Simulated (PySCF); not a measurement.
# Substituent chemical shifts

Parent skeleton `[CH3:1][OH:2]`; one hydrogen on atom 1 is replaced by X. Hydrogens on one atom are averaged.

[PySCF: PBE0-D3(BJ)/def2-SVP structure; σ from GIAO-PBE0/pcSseg-1; non-relativistic Hamiltonian; gas phase; equivalent nuclei averaged; one conformer]

Shifts are taken against calculated references (same method and geometry level): $^{13}$C, $^{1}$H against TMS; $^{17}$O vs H2O.

Parent (X = H): C1 52.5, O2 2.9, H(C1) 3.52 ppm. Effects are Δδ = δ(X) − δ(H), positive for deshielding.

Question: Give Δδ (ppm) for X = CH2SiH3, BF2, C(S)CH3, CH=NH, CH=NMe, CH2CN.

Answer: 
```csv
X,SMILES,C1,O2,H(C1)
CH2SiH3,OCC[SiH3],+10.2,+48.6,+0.28
BF2,OCB(F)F,-3.3,-13.7,+0.12
C(S)CH3,CC(=S)CO,+26.6,+31.7,+1.10
CH=NH,[H]/N=C/CO,+14.9,-4.2,+0.79
CH=NMe,C/N=C/CO,+13.9,+2.9,+0.72
CH2CN,N#CCCO,+8.2,+32.3,+0.16
```

Question: Which position responds most, and to which substituents?

Answer: O2: from -13.7 ppm with BF2 to +48.6 ppm with CH2SiH3.

Experimental scales use liquid or dissolved standards, which lie at an offset from isolated H2O (liquid H2O: subtract about 36 ppm).

Time and hardware: 6 timed runs behind this (PBE0/pcSseg-1 NMR shielding; inputs of 6 to 12 atoms) took 1.3 to 11 s of wall time each (median 7 s), on one thread (processor not recorded).
